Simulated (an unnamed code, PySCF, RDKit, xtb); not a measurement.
# CSOF−: from the formula to a structure, part 2 of 2

Task: start from the formula CSOF− (charge -1), draw up candidate structures, narrow them down in stages, and characterise the one that lies lowest at 298.15 K.

xtb, the unnamed code and PySCF; isolated molecules. Earlier steps stand in the parts before.

### 13 Frequencies after a tight-binding relaxation (GFN2-xTB)

start.xyz

```xyz
4
c032a
C     -2.579191     0.954660    -0.410761
F     -2.937997    -0.407262    -0.119439
O     -1.747748     1.063970    -1.280923
S     -3.425299     2.069073     0.553206
```

Command:

```
$ xtb start.xyz --gfn 2 --ohess tight --chrg -1
```

Standard output, cut to the lines that bear on the results:

```text
* xtb version 6.7.1
[...]
          :  # basis functions                  22          :
[...]
          :  # electrons                        24          :
[...]
          :  Hamiltonian                  GFN2-xTB          :
[...]
          :  net charge                         -1          :
          :  unpaired electrons                  0          :
[...]
   *** convergence criteria satisfied after 12 iterations ***
[...]
   *** GEOMETRY OPTIMIZATION CONVERGED AFTER 8 ITERATIONS ***
[...]
   *** convergence criteria satisfied after 3 iterations ***
[...]
         ::                     SUMMARY                     ::
         :::::::::::::::::::::::::::::::::::::::::::::::::::::
         :: total energy             -14.447742686577 Eh    ::
         :: gradient norm              0.000051097543 Eh/a0 ::
         :: HOMO-LUMO gap              3.194044942230 eV    ::
         ::.................................................::
         :: SCC energy               -14.514683472794 Eh    ::
         :: -> isotropic ES            0.158728381831 Eh    ::
         :: -> anisotropic ES         -0.004785118871 Eh    ::
         :: -> anisotropic XC         -0.002327047987 Eh    ::
         :: -> dispersion             -0.002115806086 Eh    ::
         :: repulsion energy           0.066940786217 Eh    ::
         :: add. restraining           0.000000000000 Eh    ::
         :: total charge              -1.000000000000 e     ::
         :::::::::::::::::::::::::::::::::::::::::::::::::::::
[...]
        12        2.0000           -0.1757761              -4.7831 (HOMO)
        13                         -0.0583972              -1.5891 (LUMO)
[...]
     #   Z          covCN         q      C6AA      α(0)
     1   6 C        2.609     0.419    19.973     7.309
Molecule has the following symmetry elements: (sigma)
It seems to be the Cs point group
     2   9 F        0.810    -0.337    12.751     4.218
     3   8 O        0.874    -0.470    23.122     6.447
     4  16 S        1.026    -0.611   167.029    21.858
[...]
          | TOTAL ENERGY              -14.447742686577 Eh   |
          | TOTAL ENTHALPY            -14.432285174335 Eh   |
          | TOTAL FREE ENERGY         -14.463902032886 Eh   |
          | GRADIENT NORM               0.000050999881 Eh/α |
[...]
```

### 14 Electronic excitations (TD-CAM-B3LYP/def2-SVPD)

An in-house driver calls PySCF's response routines at TD-CAM-B3LYP/def2-SVPD; it has no typed input.

Standard output:

```text
coarse grid: 4888 points
cycle   1  E = -610.8837295053  dE =  4.074e-01  |g| = 9.219e-01  |ddm| = 2.428e+00
cycle   2  E = -610.6801151495  dE =  2.036e-01  |g| = 1.456e+00  |ddm| = 1.769e+00
cycle   3  E = -611.0524167013  dE = -3.723e-01  |g| = 1.567e-01  |ddm| = 1.073e+00
cycle   4  E = -611.0571396618  dE = -4.723e-03  |g| = 5.676e-02  |ddm| = 1.806e-01
cycle   5  E = -611.0576923348  dE = -5.527e-04  |g| = 1.547e-02  |ddm| = 5.099e-02
cycle   6  E = -611.0577486706  dE = -5.634e-05  |g| = 3.951e-03  |ddm| = 2.019e-02
cycle   7  E = -611.0577523761  dE = -3.706e-06  |g| = 1.904e-03  |ddm| = 6.949e-03
final grid: 45768 points
cycle   8  E = -611.1315540066  dE = -5.741e-06  |g| = 4.972e-03  |ddm| = 1.492e-02
cycle   9  E = -611.1315508151  dE =  3.191e-06  |g| = 6.626e-03  |ddm| = 7.694e-03
cycle  10  E = -611.1315583361  dE = -7.521e-06  |g| = 2.995e-04  |ddm| = 4.432e-03
cycle  11  E = -611.1315583517  dE = -1.560e-08  |g| = 1.785e-04  |ddm| = 4.237e-04
cycle  12  E = -611.1315583584  dE = -6.655e-09  |g| = 5.815e-05  |ddm| = 1.668e-04
cycle  13  E = -611.1315583592  dE = -7.794e-10  |g| = 2.023e-05  |ddm| = 7.403e-05
converged SCF energy = -611.1315583592

Static polarisability (au): isotropic 50.660, principal 39.430 49.372 63.178

Singlet excitations
state   eV       nm        f      main configurations
  1   4.4681    277.5   0.00003   H->L+1 0.89, H->L+5 0.10
  2   5.1071    242.8   0.04585   H->L 0.70, H->L+2 0.27
  3   5.5175    224.7   0.05405   H->L+2 0.63, H->L 0.25
  4   5.6432    219.7   0.04252   H-1->L 0.62, H-1->L+2 0.34
  5   5.6541    219.3   0.16607   H-1->L+1 0.90
  6   5.9786    207.4   0.03691   H-1->L+2 0.59, H-1->L 0.34
  7   6.1737    200.8   0.02843   H->L+3 0.89
  8   6.2846    197.3   0.00024   H->L+5 0.66, H-2->L+1 0.20, H->L+1 0.10

Triplet excitations (Tamm-Dancoff, eV): 4.2730 4.3541 4.8185
```

The roots found:

| excited state | energy (eV) | strength |
| --- | --- | --- |
| 1 | 4.468 | 0.0000 |
| 2 | 5.107 | 0.0459 |
| 3 | 5.518 | 0.0541 |
| 4 | 5.643 | 0.0425 |
| 5 | 5.654 | 0.1661 |
| 6 | 5.979 | 0.0369 |
| 7 | 6.174 | 0.0284 |
| 8 | 6.285 | 0.0002 |

### 15 NMR shieldings (GIAO PBE0/pcSseg-1)

An in-house driver calls PySCF's response routines at GIAO PBE0/pcSseg-1; it has no typed input.

Standard output:

```text
coarse grid: 4888 points
cycle   1  E = -610.8608201341  dE =  4.500e-01  |g| = 8.967e-01  |ddm| = 1.964e+00
cycle   2  E = -610.5237095064  dE =  3.371e-01  |g| = 1.653e+00  |ddm| = 1.369e+00
cycle   3  E = -610.9980794269  dE = -4.744e-01  |g| = 2.423e-01  |ddm| = 9.406e-01
cycle   4  E = -611.0088608174  dE = -1.078e-02  |g| = 7.902e-02  |ddm| = 2.229e-01
cycle   5  E = -611.0098322366  dE = -9.714e-04  |g| = 2.297e-02  |ddm| = 6.185e-02
cycle   6  E = -611.0099466266  dE = -1.144e-04  |g| = 3.465e-03  |ddm| = 2.176e-02
cycle   7  E = -611.0099490075  dE = -2.381e-06  |g| = 1.198e-03  |ddm| = 4.434e-03
final grid: 45768 points
cycle   8  E = -611.0536960661  dE = -7.888e-06  |g| = 9.878e-03  |ddm| = 1.460e-02
cycle   9  E = -611.0536599314  dE =  3.613e-05  |g| = 1.702e-02  |ddm| = 1.581e-02
cycle  10  E = -611.0537136964  dE = -5.376e-05  |g| = 1.718e-03  |ddm| = 9.981e-03
cycle  11  E = -611.0537142505  dE = -5.541e-07  |g| = 4.011e-04  |ddm| = 1.575e-03
cycle  12  E = -611.0537142872  dE = -3.669e-08  |g| = 9.917e-05  |ddm| = 4.689e-04
cycle  13  E = -611.0537142896  dE = -2.406e-09  |g| = 8.640e-06  |ddm| = 9.910e-05
cycle  14  E = -611.0537142896  dE = -1.705e-11  |g| = 5.005e-06  |ddm| = 1.333e-05
converged SCF energy = -611.0537142896

GIAO shielding tensors (ppm)
atom      isotropic    diamagn.    paramagn.     s11        s22        s33       span
  0 C        1.291     246.102    -244.811   -135.524     11.760    127.638    263.161
  1 F       74.125     481.141    -407.016   -149.508     27.506    344.378    493.886
  2 O      -68.844     404.579    -473.423   -329.233    -46.812    169.512    498.745
  3 S      522.347    1055.677    -533.330    367.187    454.651    745.201    378.014
```

Isotropic shieldings, averaged over atoms that the bond graph makes equivalent (absolute, not shifts):

```
atoms  shielding (ppm)
   C1              1.3
   F2             74.1
   O3            -68.8
   S4            522.3
```

### 16 One electron fewer at the same geometry (PBE0/def2-TZVPD)

input.yaml

```yaml
crystal:
  periodic: [false, false, false]
  atoms:
    - {symbol: C, position_ang: [-2.579191, 0.954660, -0.410761]}
    - {symbol: F, position_ang: [-2.937997, -0.407262, -0.119439]}
    - {symbol: O, position_ang: [-1.747748, 1.063970, -1.280923]}
    - {symbol: S, position_ang: [-3.425299, 2.069073, 0.553206]}
basis:
  gaussian:
    orbitals: def2-TZVPD
magnetization:
  spin_polarized: true
  initial_magnetization: 1
hamiltonian:
  xc: {name: PBE0}
```

Command:

```
$ dft run input.yaml --threads 1 --pin off --max-ram 2610MiB --events-out events.jsonl --progress --plain --runs-dir runs
```

Standard output:

```text
Warning: RAYON_NUM_THREADS=1 ignored (pool sized by the plan → 1); use --threads N
[... 2 set-up lines as earlier in the session ...]
  parameter a = 0.25
  parameter kappa = 0.804
  parameter beta = 0.06672455060314922
  exchange = (1 - a)*pbe_x(kappa = kappa, mu = beta*pi^2/3) + a*exact_x
  correlation = pbe_c(beta = beta)
870 factors; their error is unknown
mean field evaluation 1: about -16622.8916 eV, gradient 3.7e1 eV
mean field evaluation 2: about -16582.5303 eV, gradient 9.8e1 eV
mean field evaluation 4: about -16627.7582 eV, gradient 9.2e0 eV
mean field evaluation 8: about -16628.0004 eV, gradient 1.2e-1 eV
mean field evaluation 16: about -16628.0481 eV, gradient 2.4e-3 eV
mean field evaluation 32: about -16628.0293 eV, gradient 1.5e0 eV
mean field -16628.04807463 eV, -611.0694958469 hartree, gradient 2.4e-5 eV, S^2 0.756216; 2 other end points of the search recorded, 0 dependent functions left out
reference -16628.04811560 eV, -611.0694973524 hartree; 20, 19 occupied and 143, 144 virtual orbitals, 870 factors
Total energy: -16628.04811560 eV, -611.0694973524 hartree
```

It took 39 s on 1 thread of AMD EPYC (Zen 3), shared host; peak memory 0.5 GiB.

Difference from the parent: 3.52 eV.

### 17 The triplet at the same geometry (PBE0/def2-TZVPD)

input.yaml

```yaml
crystal:
  periodic: [false, false, false]
  atoms:
    - symbol: C
      position_ang: [-2.579191, 0.954660, -0.410761]
    - symbol: F
      position_ang: [-2.937997, -0.407262, -0.119439]
    - symbol: O
      position_ang: [-1.747748, 1.063970, -1.280923]
    - symbol: S
      position_ang: [-3.425299, 2.069073, 0.553206]
basis:
  gaussian: {orbitals: def2-TZVPD}
total_charge: -1
magnetization: {spin_polarized: true, initial_magnetization: 2}
hamiltonian: {xc: {name: PBE0}}
```

Command:

```
$ dft run input.yaml --threads 1 --pin off --max-ram 2610MiB --events-out events.jsonl --progress --plain --runs-dir runs
```

Standard output, cut to the lines that bear on the results:

```text
Warning: RAYON_NUM_THREADS=1 ignored (pool sized by the plan → 1); use --threads N
[... 2 set-up lines as earlier in the session ...]
[...]
870 factors; their error is unknown
[...]
a density is far from that of the atoms, so the factors are made again for it
1067 factors; integrals over basis functions are off by at most 5.5e-4 eV
mean field -16627.51537512 eV, -611.0499195009 hartree, gradient 1.1e-5 eV, S^2 2.007962; 0 other end points of the search recorded, 0 dependent functions left out
reference -16627.51541711 eV, -611.0499210441 hartree; 21, 19 occupied and 142, 144 virtual orbitals, 1067 factors
Total energy: -16627.51541711 eV, -611.0499210441 hartree
```

Wall time 2.3 min (1 thread of AMD EPYC (Zen 3), shared host); peak memory 0.53 GiB.

It lies 4.05 eV above the singlet.

### 18 Stability of the closed-shell solution (PBE0/def2-SVP)

calc.py

```python
# O=C(F)[S-]
from pyscf import gto, dft

mol = gto.Mole()
mol.atom = [
    ('C', (-2.579191, 0.954660, -0.410761)),
    ('F', (-2.937997, -0.407262, -0.119439)),
    ('O', (-1.747748, 1.063970, -1.280923)),
    ('S', (-3.425299, 2.069073, 0.553206)),
]
mol.spin = 0
mol.max_memory = 1860
mol.basis = 'def2-svp'
mol.verbose = 3
mol.charge = -1
mol.build()

myscf = dft.RKS(mol)
myscf.xc = 'pbe0'
myscf = myscf.density_fit(auxbasis='def2-universal-jkfit')
myscf.grids.level = 3
myscf.max_cycle = 100
myscf.kernel()
if not myscf.converged:
    myscf = myscf.newton().run(myscf.mo_coeff, myscf.mo_occ)

etot = myscf.e_tot
print('Final energy', etot)
mo_i, mo_e, stable_i, stable_e = myscf.stability(internal=True, external=True, return_status=True)
print('stable: internal', stable_i, 'external', stable_e)
```

Command:

```
$ OMP_NUM_THREADS=1 python calc.py
```

Standard output:

```text
converged SCF energy = -610.787201454
Final energy -610.7872014540002
<class 'pyscf.df.df_jk.DFRKS'> wavefunction is stable in the internal stability analysis
<class 'pyscf.df.df_jk.DFRKS'> wavefunction is stable in the real -> complex stability analysis
<class 'pyscf.df.df_jk.DFRKS'> wavefunction is stable in the RHF/RKS -> UHF/UKS stability analysis
stable: internal True external True
```

### 19 What came out

The summary covers parts 1 to 2.

| quantity | value |
| --- | --- |
| lowest structure found | O=C(F)[S-], singlet, Cs |
| funnel | 18 starts, 9 minima at GFN2-xTB, 8 screening runs, 3 relaxed, 1 ranked |
| harmonic wavenumbers, lowest and highest (r2SCAN-D4/def2-SVPD) | 400 and 1747 cm⁻¹ |
| rotational constants, same geometry | 0.389, 0.1714, 0.119 cm⁻¹ |
| HOMO energy (PBE0/def2-TZVPD) | -1.27 eV |
| LUMO energy (PBE0/def2-TZVPD) | 3.84 eV |
| HOMO–LUMO gap (to an unbound level, set by the basis) (PBE0/def2-TZVPD) | 5.11 eV |
| lowest excitation (TD-CAM-B3LYP/def2-SVPD) | 4.47 eV (f = 0.000) |
| strongest of the states computed, same level | 5.65 eV (f = 0.166) |
| lowest triplet excitation, same level, Tamm-Dancoff | 4.27 eV |
| vertical detachment energy | 3.52 eV |
| vertical triplet less singlet | +4.05 eV |

**Reading.** The search ends on `O=C(F)[S-]`. Only this structure reached the final ranking, so no rival was compared at the last level. In an anion, excitations above the detachment energy lie in the continuum and hang on the basis, so they needn't be bound states. The search is not exhaustive (a finite list of starts, one conformer a finalist), so a lower isomer can't be ruled out.
